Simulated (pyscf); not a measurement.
PySCF, gas phase, ωB97X-D3(BJ)/def2-SVP geometries.

HO–BH–OH + H• → [HO–B–OH]• + H₂
Surface: doublet. Broken: B–H. Formed: H–H. Give ΔE‡ and ΔE from ωB97M-D3(BJ)/def2-TZVP, relative to the separated reactants.

ΔE‡ = 0.71 eV, ΔE = +0.23 eV. Zero-point energy shifts the barrier by -0.04 eV. It is a hydrogen abstraction, with an imaginary mode of 676i cm⁻¹. One saddle was located; it need not be the lowest between these sides. In it both O–H bonds point towards each other, unlike in the separated HO–BH–OH, so the barrier includes a change of conformer. The angle at the transferred H is 180°.
